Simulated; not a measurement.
Input file for the program: R-CCSD(T)/aug-cc-pV(D+d)Z on CH6Si (SMILES C[SiH3]) with ghost functions. Files ending in .json are basis or fitting sets from the Basis Set Exchange.

Input:
```yaml
crystal:
  periodic: [false, false, false]
  atoms:
    - {symbol: C, position_ang: [-1.20135209, 0.51991666, 2.65561657]}
    - {symbol: Si, position_ang: [0.29640330, -0.53795427, 3.01895708]}
    - {symbol: H, position_ang: [-0.90476012, 1.52910425, 2.36631493]}
    - {symbol: H, position_ang: [-1.84173093, 0.59050117, 3.53665262]}
    - {symbol: H, position_ang: [-1.78827683, 0.09704870, 1.83900751]}
    - {symbol: H, position_ang: [1.17026270, -0.63095598, 1.80877748]}
    - {symbol: H, position_ang: [-0.07818112, -1.92562533, 3.37320441]}
    - {symbol: H, position_ang: [1.13238887, 0.03693578, 4.09693555]}
basis:
  gaussian:
    orbitals: aug-cc-pV_D+d_Z.json
    ghost_atoms:
      - {symbol: F, position_ang: [0.46224565, 0.63421046, -0.36073181]}
      - {symbol: H, position_ang: [0.76977426, 0.16002728, 0.38073523]}
magnetization: {spin_polarized: false}
correlation: {method: ccsd_t, electrons: outside_noble_gas}
scf: {lower_state_search: off}
```

Output:

```
Functional definition: HF
[...]
these checks for a lower state are left out or cut short: stability, starts, cluster_reference, orbital_swaps, neighbouring_geometries, increment
integrals: 0.33 GiB planned
1298 factors; integrals over basis functions are off by at most 1.0e-3 eV
mean field: 0.32 GiB planned
mean field evaluation 1: about -8985.9245 eV, gradient 2.6e1 eV
mean field evaluation 2: about -8985.9243 eV, gradient 2.6e1 eV
mean field evaluation 4: about -8987.9148 eV, gradient 2.3e0 eV
mean field evaluation 8: about -8987.9405 eV, gradient 3.0e-4 eV
mean field -8987.94053527 eV, -330.3007224262 hartree, gradient 1.0e-6 eV, S^2 0.000000; 0 other end points of the search recorded, 0 dependent functions left out
6 core orbitals not correlated
reference -8987.94053527 eV, -330.3007224262 hartree; 7, 7 occupied and 128, 128 virtual orbitals, 1298 factors
second order -7.36239153 eV of doubles, -0.00000000 eV of singles
coupled cluster: 0.88 GiB planned
cycle   1  -8.22725327 eV  change   -8.6e-1 eV  update   6.5e-2
cycle   2  -8.52939811 eV  change   -3.0e-1 eV  update   2.1e-2
cycle   3  -8.54790662 eV  change   -1.9e-2 eV  update   5.3e-3
cycle   4  -8.54660506 eV  change    1.3e-3 eV  update   1.8e-3
cycle   5  -8.54624541 eV  change    3.6e-4 eV  update   5.3e-4
cycle   6  -8.54619900 eV  change    4.6e-5 eV  update   1.6e-4
cycle   7  -8.54620076 eV  change   -1.8e-6 eV  update   4.4e-5
cycle   8  -8.54620460 eV  change   -3.8e-6 eV  update   1.4e-5
perturbative correction -0.22843747 eV, -0.0083949220 hartree
Total energy: -8996.71517734 eV, -330.6231845746 hartree
Checks for a lower state left out: stability, starts, cluster_reference, orbital_swaps, neighbouring_geometries, increment
```

Self-consistency was reached.

Cost: around 20 core-seconds (rough).
